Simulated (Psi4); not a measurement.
# CH4O (SMILES CO): levels of theory compared

Wanted: a comparison of 5 runs (HF/STO-3G, B3LYP/6-31G*, USCS(N)-MP2/def2-SVP, CCD/aug-cc-pV(D+d)Z) of CH4O. 

The calculation is run with Psi4 1.11.

2 further runs of the same task are left out: 1 that didn't finish, 1 set aside as unsound or not needed.

### 1 The system as given

CH4O: 6 atoms, total charge 0, spin state singlet. As SMILES, `CO`. Geometry: relaxed at PBE0-D4/def2-TZVP.

Bond lengths: C1–O2 1.409 Å, C1–H3 1.090 Å, C1–H4 1.097 Å, C1–H5 1.097 Å, O2–H6 0.959 Å. Angles: C1–O2–H6 108.5°, O2–C1–H3 107.0°, O2–C1–H4 112.4°, O2–C1–H5 112.4°, H3–C1–H4 108.1°, H3–C1–H5 108.1°, H4–C1–H5 108.6°.

### 2 Energy and forces at HF/STO-3G (run 1)

Input file job.dat:

```
memory 1600 mb

molecule {
  C     -0.088400    -0.207400    -0.275700
  O     -0.165000     0.316500     1.030100
  H     -0.864700    -0.968400    -0.360900
  H      0.878800    -0.683600    -0.479200
  H     -0.272700     0.554400    -1.043400
  H      0.512100     0.988500     1.129100
  units angstrom
  symmetry c1
  no_reorient
  no_com
}

set basis STO-3G
set reference rhf
set puream true
set e_convergence 1e-09
set d_convergence 1e-08
set scf_type pk

energy_value, wavefunction = gradient("scf", return_wfn=True)
oeprop(wavefunction, "WIBERG_LOWDIN_INDICES", "MAYER_INDICES", "DIPOLE", title="SCF")
print_variables()
```

Command:

```sh
$ psi4 job.dat job.out -n 1
```

job.out:

```text
[...]
  Running in c1 symmetry.
[...]
  Nuclear repulsion =   40.458002606553038
[...]
  Multiplicity = 1
[...]
  Nalpha       = 9
  Nbeta        = 9
[...]
    Number of basis functions: 14
[...]
   @RHF iter   1:  -113.49717838223003   -1.64260e+00   1.85209e-02 ADIIS/DIIS
[...]
   @RHF iter  10:  -113.54679711043060   -1.84741e-13   1.35061e-09 DIIS
[...]
    Orbital Energies [Eh]
    ---------------------
    Doubly Occupied:
       1A    -20.255892     2A    -11.088757     3A     -1.288614
       4A     -0.879076     5A     -0.618994     6A     -0.574358
       7A     -0.527726     8A     -0.411265     9A     -0.355787
[...]
  @RHF Final Energy:  -113.54679711043060
   => Energetics <=
    Nuclear Repulsion Energy =             40.4580026065530376
    One-Electron Energy =                -236.0086624939642661
    Two-Electron Energy =                  82.0038627769806254
    Total Energy =                       -113.5467971104306031
[...]
  -Total Gradient:
     Atom            X                  Y                   Z
    ------   -----------------  -----------------  -----------------
       1       -0.007267085990    -0.000165378013     0.014365860412
       2        0.037812420236     0.023958474775    -0.024320935423
       3        0.000728022936     0.001086547490     0.000946393837
       4        0.001046765172    -0.000791280311     0.001984741055
       5       -0.001348859826     0.001783343484     0.000813344181
       6       -0.030971262528    -0.025871707425     0.006210595936
[...]
 Multipole Moments:
 ------------------------------------------------------------------------------------
     Multipole            Electronic (a.u.)      Nuclear  (a.u.)        Total (a.u.)
 ------------------------------------------------------------------------------------
 L = 1.  Multiply by 2.5417464519 to convert [e a0] to [Debye]
 Dipole X            :          3.4135661           -3.0177036            0.3958625
 Dipole Y            :         -2.0347407            2.2270422            0.1923016
 Dipole Z            :        -11.4033938           11.0212607           -0.3821331
 Magnitude           :                                                    0.5828488
[...]
```

It took 3 s on 1 thread of AMD EPYC 7R43 (Zen 3), shared host; peak memory 0.18 GiB.

### 3 Energy and gradient at B3LYP/6-31G(d) (Cartesian functions) (run 2)

Input file ch4o.py:

```python
import psi4

psi4.set_memory('1600 MB')
psi4.set_num_threads(1)
psi4.core.set_output_file('output.dat', False)

geom = psi4.geometry("""
0 1
C     -0.16705179    -0.39192920    -0.52099749
O     -0.31180481     0.59809832     1.94660688
H     -1.63404618    -1.83001078    -0.68200216
H      1.66069132    -1.29181678    -0.90555676
H     -0.51532831     1.04766416    -1.97174024
H      0.96772875     1.86799427     2.13368977
units au
symmetry c1
""")

psi4.set_options({
    'basis': '6-31G*',
    'puream': False,
    'e_convergence': 1e-09,
    'd_convergence': 1e-08,
    'scf_type': 'pk',
    'dft_radial_points': 99,
    'dft_spherical_points': 590,
})

result, w = psi4.gradient("b3lyp", molecule=geom, return_wfn=True)
psi4.oeprop(w, "DIPOLE", "QUADRUPOLE", "MULLIKEN_CHARGES")
print('gradient / Eh bohr^-1')
print(result.np.round(6))
print(f'energy = {w.energy():.10f} Eh')
```

Command:

```sh
$ python ch4o.py
```

output.dat:

```text
[...]
  Running in c1 symmetry.
[...]
  Nuclear repulsion =   40.458002640286594
[...]
  Multiplicity = 1
[...]
  Nalpha       = 9
  Nbeta        = 9
[...]
    Number of basis functions: 38
[...]
   @RKS iter   1:  -115.54787365462539   -2.59229e-01   1.61697e-02 ADIIS/DIIS
[...]
   @RKS iter  10:  -115.71421144348206   -2.98428e-13   1.27380e-09 DIIS
[...]
    Orbital Energies [Eh]
    ---------------------
    Doubly Occupied:
       1A    -19.138304     2A    -10.222916     3A     -1.014392
       4A     -0.679830     5A     -0.504967     6A     -0.435867
       7A     -0.421339     8A     -0.328493     9A     -0.264054
[...]
  @RKS Final Energy:  -115.71421144348206
   => Energetics <=
    Nuclear Repulsion Energy =             40.4580026402865940
    One-Electron Energy =                -237.3045895316670340
    Two-Electron Energy =                  93.6873120499679715
    DFT Exchange-Correlation Energy =     -12.5549366020695903
    Empirical Dispersion Energy =           0.0000000000000000
    VV10 Nonlocal Energy =                  0.0000000000000000
    Total Energy =                       -115.7142114434820570
[...]
  -Total Gradient:
     Atom            X                  Y                   Z
    ------   -----------------  -----------------  -----------------
       1       -0.001067371877    -0.000086460227     0.001970889351
       2        0.008251557174     0.004799202717    -0.006294355522
       3        0.001581677974     0.001425274137    -0.000071389506
       4       -0.002306618713     0.001394076433     0.001567858344
       5        0.000226459740    -0.001329790848     0.002813351168
       6       -0.006685716561    -0.006202533381     0.000013192870
[...]
 Multipole Moments:
 ------------------------------------------------------------------------------------
     Multipole            Electronic (a.u.)      Nuclear  (a.u.)        Total (a.u.)
 ------------------------------------------------------------------------------------
 L = 1.  Multiply by 2.5417464519 to convert [e a0] to [Debye]
 Dipole X            :         -0.1920846            0.6406786            0.4485940
 Dipole Y            :          0.6101702           -0.3895885            0.2205817
 Dipole Z            :          1.7299488           -2.1569239           -0.4269751
 Magnitude           :                                                    0.6574197
 L = 2.  Multiply by 1.3450342976 to convert [e a0^2] to [Debye ang]
 Quadrupole XX       :        -16.4108183            7.0921657           -9.3186526
 Quadrupole XY       :         -0.2951802            1.3732467            1.0780665
[...]
  Mulliken Charges: (a.u.)
   Center  Symbol    Alpha    Beta     Spin     Total
       1     C     3.10187  3.10187  0.00000 -0.20374
       2     O     4.30298  4.30298  0.00000 -0.60596
       3     H     0.41959  0.41959  0.00000  0.16082
       4     H     0.43578  0.43578  0.00000  0.12844
       5     H     0.43577  0.43577  0.00000  0.12846
       6     H     0.30401  0.30401  0.00000  0.39197
   Total alpha =  9.00000, Total beta =  9.00000, Total charge =  0.00000
```

The script printed:

```text
gradient / Eh bohr^-1
[[-1.067e-03 -8.600e-05  1.971e-03]
 [ 8.252e-03  4.799e-03 -6.294e-03]
 [ 1.582e-03  1.425e-03 -7.100e-05]
 [-2.307e-03  1.394e-03  1.568e-03]
 [ 2.260e-04 -1.330e-03  2.813e-03]
 [-6.686e-03 -6.203e-03  1.300e-05]]
energy = -115.7142114435 Eh
```

Wall time 11 s (1 thread of AMD EPYC 7R43 (Zen 3), shared host); peak memory 0.59 GiB.

Run 3 isn't shown in full; the table further down has it.

### 4 The energy at USCS(N)-MP2/def2-SVP (sfX2C, density fitting, Cartesian functions) (run 4)

Input file calc.dat:

```
memory 1600 MB

molecule geom {
  0 1
  C
  O 1 1.409061
  H 1 1.090423 2 107.04901
  H 1 1.097112 3 108.07198 2 121.29757
  H 1 1.097119 3 108.07886 4 117.4041
  H 2 0.959088 1 108.52949 3 179.86841
  symmetry c1
}

set globals {
  basis        def2-SVP
  reference    uhf
  scf_type     df
  freeze_core  true
  puream       false
  relativistic x2c
}

e_tot = energy('scs(n)-mp2')
```

Command:

```sh
$ psi4 -i calc.dat -o calc.out -n 1
```

calc.out:

```text
[...]
  Running in c1 symmetry.
[...]
  Nuclear repulsion =   40.457995425387161
[...]
  Multiplicity = 1
[...]
  Nalpha       = 9
  Nbeta        = 9
[...]
    Number of basis functions: 50
[...]
    WARNING: The X2C and Dirac Hamiltonians have substatially different eigenvalues!
             This is probably caused by the recontraction of the basis set.
[...]
   @DF-UHF iter   1:  -114.95409644114515   -5.48806e-01   7.29723e-03 ADIIS/DIIS
[...]
   @DF-UHF iter  11:  -115.02041104150722   -1.09424e-12   2.68160e-09 DIIS
[...]
   @S^2 Observed:                5.329070518E-15
[...]
    Orbital Energies [Eh]
    ---------------------
    Alpha Occupied:
       1A    -20.565941     2A    -11.285300     3A     -1.338570
       4A     -0.913905     5A     -0.687487     6A     -0.617753
       7A     -0.591964     8A     -0.496849     9A     -0.445237
    Alpha Virtual:
      10A      0.178151    11A      0.220270    12A      0.266354
      13A      0.267541    14A      0.363641    15A      0.634807
      16A      0.650811    17A      0.704769    18A      0.830907
      19A      0.850286    20A      0.895889    21A      0.924216
      22A      0.945305    23A      1.193357    24A      1.233936
      25A      1.256312    26A      1.476342    27A      1.553469
[...]
  @DF-UHF Final Energy:  -115.02041104150722
   => Energetics <=
    Nuclear Repulsion Energy =             40.4579954253871605
    One-Electron Energy =                -237.0708011726754023
    Two-Electron Energy =                  81.5923947057810182
    Total Energy =                       -115.0204110415072165
  UHF NO Occupations:
  HONO-2 :    7  A 2.0000000
  HONO-1 :    8  A 2.0000000
[...]
 Multipole Moments:
 ------------------------------------------------------------------------------------
     Multipole            Electronic (a.u.)      Nuclear  (a.u.)        Total (a.u.)
 ------------------------------------------------------------------------------------
 L = 1.  Multiply by 2.5417464519 to convert [e a0] to [Debye]
 Dipole X            :          0.0002342           -0.0017410           -0.0015068
 Dipole Y            :          0.0868269           -0.6844986           -0.5976717
 Dipole Z            :          1.7526834           -2.1785384           -0.4258550
 Magnitude           :                                                    0.7338707
[...]
	SCS-MP2 Total Energy (a.u.)        :  -115.35929696885556
	SOS-MP2 Total Energy (a.u.)        :  -115.33279201041800
	SCSN-MP2 Total Energy (a.u.)       :  -115.16035722205747
[...]
	SOS-PI-MP2 Total Energy (a.u.)     :  -115.38485550523647
[...]
	MP2 Total Energy (a.u.)            :  -115.36024339091219
[...]
```

It took 4.2 s on 1 thread of AMD EPYC 7R43 (Zen 3), shared host; peak memory 0.21 GiB.

### 5 The energy at CCD/aug-cc-pV(D+d)Z (Cholesky decomposition, Cholesky for correlation) (run 5)

Input file input.dat:

```
memory 1.6 GB

molecule {
  0 1
  C     -0.16705179    -0.39192920    -0.52099749
  O     -0.31180481     0.59809832     1.94660688
  H     -1.63404618    -1.83001078    -0.68200216
  H      1.66069132    -1.29181678    -0.90555676
  H     -0.51532831     1.04766416    -1.97174024
  H      0.96772875     1.86799427     2.13368977
  units bohr
  symmetry c1
}

set {
  cc_type cd
  scf_type cd
  soscf true
}

energy('ccd/aug-cc-pV(D+d)Z')
```

Command:

```sh
$ psi4 input.dat output.dat -n 1
```

output.dat:

```text
[...]
  Running in c1 symmetry.
[...]
  Nuclear repulsion =   40.458002640286594
[...]
  Multiplicity = 1
[...]
  Nalpha       = 9
  Nbeta        = 9
[...]
    Number of basis functions: 82
[...]
   @RHF iter   1:  -114.97593260456185   -5.97765e-01   5.01235e-03 ADIIS/DIIS
[...]
   @RHF iter   6:  -115.06162005047977   -1.36140e-11   9.72498e-10 SOSCF, nmicro=conv
[...]
    Orbital Energies [Eh]
    ---------------------
    Doubly Occupied:
       1A    -20.568920     2A    -11.279360     3A     -1.365733
       4A     -0.926310     5A     -0.694809     6A     -0.620454
       7A     -0.596668     8A     -0.502093     9A     -0.449322
[...]
  @RHF Final Energy:  -115.06162005047977
   => Energetics <=
    Nuclear Repulsion Energy =             40.4580026402865940
    One-Electron Energy =                -237.0319086258248262
    Two-Electron Energy =                  81.5122859350584577
    Total Energy =                       -115.0616200504797746
[...]
 Multipole Moments:
 ------------------------------------------------------------------------------------
     Multipole            Electronic (a.u.)      Nuclear  (a.u.)        Total (a.u.)
 ------------------------------------------------------------------------------------
 L = 1.  Multiply by 2.5417464519 to convert [e a0] to [Debye]
 Dipole X            :         -0.1852610            0.6406786            0.4554177
 Dipole Y            :          0.5883167           -0.3895885            0.1987282
 Dipole Z            :          1.6678150           -2.1569239           -0.4891089
 Magnitude           :                                                    0.6972271
[...]
	CD-MP2 Total Energy (a.u.)         :  -115.42698248380117
[...]
```

Wall time 12 s (1 thread of AMD EPYC 7R43 (Zen 3), shared host); peak memory 0.3 GiB.

### 6 Overview of the runs

```csv
run,level,Cartesian functions,integration grid,energy (Eh),HOMO energy (eV),LUMO energy (eV),HOMO–LUMO gap (eV),wall time
1,HF/STO-3G,no,–,-113.546797,-9.68,16.04,25.72,3 s
2,B3LYP/6-31G* (Cartesian functions),yes,99 radial × 590 angular,-115.714211,-7.19,2.11,9.29,11 s
3,"USCS(N)-MP2/def2-SVP (sfX2C, density fitting)",no,–,-115.155277,-12.12,4.85,16.97,3.9 s
4,"USCS(N)-MP2/def2-SVP (sfX2C, density fitting, Cartesian functions)",yes,–,-115.160357,-12.12,4.85,16.96,4.2 s
5,"CCD/aug-cc-pV(D+d)Z (Cholesky decomposition, Cholesky for correlation)",no,–,-115.447537,-12.23,0.94,13.17,12 s
```

### 7 Results

| quantity | value |
| --- | --- |
| run 5: total energy | -115.44754 Eh |
| run 5: HOMO energy (Hartree–Fock orbitals) | -12.23 eV |
| run 5: LUMO energy (Hartree–Fock orbitals) | 0.94 eV |
| run 5: HOMO–LUMO gap (Hartree–Fock orbitals) | 13.17 eV |
| run 5: correlation energy | -385.9 mEh |

What this shows: In run 1 the basis is minimal, so the values are rough. All runs together took 34 s, the longest 12 s.
